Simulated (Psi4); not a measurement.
**C2ClF3 (chlorotrifluoroethylene) at revPBE/cc-pVDZ**

Aim: the vertical singlet–triplet gap of C2ClF3 (chlorotrifluoroethylene) at revPBE/cc-pVDZ, from 2 runs. The job is set up through a Python script.

Program for the calculation: Psi4 1.11.

**1. Starting point**

C2ClF3: 6 atoms, total charge 0, spin state singlet. SMILES: `FC(F)=C(F)Cl`. The coordinates come from a PBE0-D4/def2-TZVP relaxation.

Bond lengths: F1–C2 1.308 Å, C2–F3 1.307 Å, C2–C4 1.324 Å, C4–F5 1.324 Å, C4–Cl6 1.693 Å. Angles: F1–C2–F3 112.6°, F1–C2–C4 123.3°, F3–C2–C4 124.1°, C2–C4–F5 120.3°, C2–C4–Cl6 123.9°, F5–C4–Cl6 115.8°.

**2. The energy at revPBE/cc-pVDZ**

calc.py reads:

```python
import psi4

psi4.set_memory(2200000000)
psi4.set_num_threads(1)
psi4.set_output_file('c2clf3.out', False)

geom = psi4.geometry("""
0 1
F      0.754980    -1.638860     0.121480
C     -0.084770    -0.642210     0.238150
F     -1.171340    -0.974840     0.883330
C      0.149100     0.567290    -0.247440
F      1.278540     0.821980    -0.890380
Cl    -0.926530     1.866650    -0.105120
units angstrom
symmetry c1
no_reorient
no_com
""")

psi4.set_options({
    'basis': 'cc-pVDZ',
    'reference': 'rks',
    'puream': True,
    'e_convergence': 1e-09,
    'd_convergence': 1e-08,
    'scf_type': 'pk',
    'dft_radial_points': 99,
    'dft_spherical_points': 590,
})

energy_value, wavefunction = psi4.energy("revpbe", return_wfn=True)
psi4.oeprop(wavefunction, "QUADRUPOLE", "LOWDIN_CHARGES", "WIBERG_LOWDIN_INDICES", title="REVPBE")
print(f'revpbe energy: {energy_value:.10f} Eh')
```

Run with:

```
python calc.py
```

c2clf3.out:

```text
[...]
  Running in c1 symmetry.
[...]
  Nuclear repulsion =  295.745276287558966
[...]
  Multiplicity = 1
[...]
  Nalpha       = 28
  Nbeta        = 28
[...]
    Number of basis functions: 88
[...]
   @RKS iter   1:  -835.60778230651715    1.62209e-01   5.00444e-03 DIIS/ADIIS
[...]
   @RKS iter  13:  -835.70139945823053   -1.25056e-12   2.15002e-09 DIIS
[...]
    Orbital Energies [Eh]
    ---------------------
    Doubly Occupied:
       1A   -100.720699     2A    -24.339870     3A    -24.338711
       4A    -24.325531     5A    -10.073188     6A    -10.039529
       7A     -9.209760     8A     -7.029260     9A     -7.017012
      10A     -7.016867    11A     -1.209501    12A     -1.163587
      13A     -1.150192    14A     -0.828635    15A     -0.707803
      16A     -0.584862    17A     -0.540983    18A     -0.527961
      19A     -0.481768    20A     -0.465072    21A     -0.422431
      22A     -0.405512    23A     -0.392232    24A     -0.375832
      25A     -0.358475    26A     -0.322251    27A     -0.303736
      28A     -0.207946
[...]
  @RKS Final Energy:  -835.70139945823053
   => Energetics <=
    Nuclear Repulsion Energy =            295.7452762875589656
    One-Electron Energy =               -1743.4313138408938357
    Two-Electron Energy =                 682.3030784890214591
    DFT Exchange-Correlation Energy =     -70.3184403939170011
    Empirical Dispersion Energy =           0.0000000000000000
    VV10 Nonlocal Energy =                  0.0000000000000000
    Total Energy =                       -835.7013994582305259
[...]
 Multipole Moments:
 ------------------------------------------------------------------------------------
     Multipole            Electronic (a.u.)      Nuclear  (a.u.)        Total (a.u.)
 ------------------------------------------------------------------------------------
 L = 1.  Multiply by 2.5417464519 to convert [e a0] to [Debye]
 Dipole X            :         14.2904418          -14.3721420           -0.0817001
 Dipole Y            :        -28.6927521           28.6445631           -0.0481890
 Dipole Z            :          1.5917541           -1.5361773            0.0555768
 Magnitude           :                                                    0.1099358
 L = 2.  Multiply by 1.3450342976 to convert [e a0^2] to [Debye ang]
 Quadrupole XX       :       -195.8207280          167.6991843          -28.1215437
 Quadrupole XY       :         70.9286474          -71.3070671           -0.3784197
[...]
```

Standard output:

```text
revpbe energy: -835.7013994582 Eh
```

It took 14 s on 1 thread of Intel Xeon 6975P-C (Granite Rapids), shared host; peak memory 1.1 GiB.

**3. The triplet: energy and gradient at U-revPBE/cc-pVDZ**

job.py reads:

```python
import psi4

psi4.set_memory(2200000000)
psi4.set_num_threads(1)
psi4.core.set_output_file('output.dat', False)

geom = psi4.geometry("""
0 3
F      0.754980    -1.638860     0.121480
C     -0.084770    -0.642210     0.238150
F     -1.171340    -0.974840     0.883330
C      0.149100     0.567290    -0.247440
F      1.278540     0.821980    -0.890380
Cl    -0.926530     1.866650    -0.105120
units angstrom
symmetry c1
""")

psi4.set_options({
    'reference': 'uks',
    'puream': True,
    'e_convergence': 1e-09,
    'd_convergence': 1e-08,
    'scf_type': 'pk',
    'dft_radial_points': 99,
    'dft_spherical_points': 590,
    'maxiter': 100,
})

E, wfn = psi4.gradient('revpbe/cc-pVDZ', return_wfn=True)
psi4.oeprop(wfn, 'LOWDIN_CHARGES', 'QUADRUPOLE', 'MAYER_INDICES')
print('gradient / Eh bohr^-1')
print(E.np.round(6))
print(f'energy = {wfn.energy():.10f} Eh')
for k, v in sorted(psi4.core.scalar_variables().items()):
    print(f'{k:45s} {v:18.10f}')
```

Run with:

```
python job.py
```

output.dat (excerpt; [...] marks lines left out):

```text
[...]
  Running in c1 symmetry.
[...]
  Nuclear repulsion =  295.745276287558966
[...]
  Multiplicity = 3
[...]
  Nalpha       = 29
  Nbeta        = 27
[...]
    Number of basis functions: 88
[...]
   @UKS iter   1:  -835.38122498490293    3.88766e-01   6.05830e-03 ADIIS/DIIS
[...]
   @UKS iter  15:  -835.53583182438922   -4.43379e-12   4.83732e-09 DIIS
[...]
   @S^2 Observed:                2.004735421E+00
[...]
  @UKS Final Energy:  -835.53583182438922
   => Energetics <=
    Nuclear Repulsion Energy =            295.7452762875589656
    One-Electron Energy =               -1743.3441474862474934
    Two-Electron Energy =                 682.4301984947776418
    DFT Exchange-Correlation Energy =     -70.3671591204782487
    Empirical Dispersion Energy =           0.0000000000000000
    VV10 Nonlocal Energy =                  0.0000000000000000
    Total Energy =                       -835.5358318243892199
  UHF NO Occupations:
  HONO-2 :   27  A 1.9990918
  HONO-1 :   28  A 1.0000000
[...]
  -Total Gradient:
     Atom            X                  Y                   Z
    ------   -----------------  -----------------  -----------------
       1       -0.032371422260     0.025070103580     0.008584022124
       2        0.030600385953     0.168205686980    -0.066577431139
       3        0.037190168830     0.001764033344    -0.019154297107
       4       -0.019336050309    -0.192321994760     0.068242841759
       5       -0.024221000235     0.002256620706     0.011440607879
       6        0.008115939750    -0.004957232740    -0.002529960466
[...]
 Multipole Moments:
 ------------------------------------------------------------------------------------
     Multipole            Electronic (a.u.)      Nuclear  (a.u.)        Total (a.u.)
 ------------------------------------------------------------------------------------
 L = 1.  Multiply by 2.5417464519 to convert [e a0] to [Debye]
[...]
```

On the terminal:

```text
gradient / Eh bohr^-1
[[-0.032371  0.02507   0.008584]
 [ 0.0306    0.168206 -0.066577]
 [ 0.03719   0.001764 -0.019154]
 [-0.019336 -0.192322  0.068243]
 [-0.024221  0.002257  0.011441]
 [ 0.008116 -0.004957 -0.00253 ]]
energy = -835.5358318244 Eh
CURRENT ENERGY                                   -835.5358318244
CURRENT REFERENCE ENERGY                         -835.5358318244
DD SOLVATION ENERGY                                 0.0000000000
DFT FUNCTIONAL TOTAL ENERGY                      -835.5358318244
DFT TOTAL ENERGY                                 -835.5358318244
DFT VV10 ENERGY                                     0.0000000000
DFT XC ENERGY                                     -70.3671591205
GRID ELECTRONS ALPHA                               29.0000001554
GRID ELECTRONS BETA                                27.0000002063
GRID ELECTRONS TOTAL                               56.0000003618
NUCLEAR REPULSION ENERGY                          295.7452762876
ONE-ELECTRON ENERGY                             -1743.3441474862
PCM POLARIZATION ENERGY                             0.0000000000
PE ENERGY                                           0.0000000000
SCF ITERATION ENERGY                             -835.5358318244
SCF ITERATIONS                                     15.0000000000
SCF TOTAL ENERGY                                 -835.5358318244
TWO-ELECTRON ENERGY                               682.4301984948
XC GRID RADIAL POINTS                              99.0000000000
XC GRID SPHERICAL POINTS                          590.0000000000
XC GRID TOTAL POINTS                           327918.0000000000
```

Run time: 34 s. Hardware: 1 thread of Intel Xeon 6975P-C (Granite Rapids), shared host; peak memory 1.1 GiB.

**4. Results**

Level: revPBE/cc-pVDZ.

| quantity | value |
| --- | --- |
| singlet: total energy | -835.70140 Eh |
| singlet: dipole moment | 0.28 D |
| singlet: HOMO energy | -5.66 eV |
| singlet: LUMO energy | -0.22 eV |
| singlet: HOMO–LUMO gap | 5.44 eV |
| triplet: total energy | -835.53583 Eh |
| triplet: dipole moment | 0.40 D |
| triplet: HOMO energy (highest over α and β) | -1.06 eV |
| triplet: ⟨S²⟩ | 2.005 |
| triplet: largest force on an atom | 10.541 eV/Å |
| vertical energy of the triplet above the singlet | 4.505 eV |

**Reading.** At this shape the triplet lies 4.51 eV (104 kcal/mol) above the singlet.
